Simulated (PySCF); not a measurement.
Predicted microwave data (PBE0-D3(BJ)/def2-SVP geometry optimisation, gas phase (PySCF)) for one isomer of C5H6O:

| Item | Value |
| --- | --- |
| Rotational constants | A = 5432, B = 3869, C = 2326 MHz |
| Dipole components | \|μa\| = 1.87 D, \|μb\| = 2.44 D, \|μc\| = 0.00 D |
| Inertial defect | -6.39 u·Å² |
| κ | -0.01 |

Question: Which candidate fits, each taken in the one conformer that was computed?
A. `[CH2:1]=[C:2]1[CH:3]=[C:4]1[O:5][CH3:6]` with C3–C4–O5–C6 -179°
B. `O=C1CC=C1C`
C. `[CH:1]#[C:2]/[CH:3]=[CH:4]/[O:5][CH3:6]` with C3–C4–O5–C6 0°

Answer: B. It is CC1=CCC1=O, an asymmetric top, point group Cs. The candidates at the same level (rigid rotor, commonest isotopes):

```csv
SMILES,A (MHz),B (MHz),C (MHz),μa (D),μb (D),μc (D),Δ (u·Å²),point group,rotor
CC1=CCC1=O,5432,3869,2326,1.87,2.44,0.00,-6.39,Cs,asymmetric top
C=C1C=C1OC,7007,2824,2039,2.02,0.19,0.03,-3.27,near Cs,asymmetric top
C#C/C=C/OC,17879,1615,1495,1.55,0.85,0.00,-3.25,Cs,near-prolate asymmetric top
```

`C#C/C=C/OC` has A 229 % too high; `C=C1C=C1OC` has A 29 % too high. In the right answer the mirror of this Cs structure is the ab plane, so μc vanishes by symmetry (the 0.01 D computed is a residue). No structure here is proved a minimum.

Run times: 3 timed runs behind this (PBE0-D3(BJ)/def2-SVP geometry optimisation; inputs of 12 atoms) needed 20 to 39 s of wall time each, on one thread (processor not recorded).
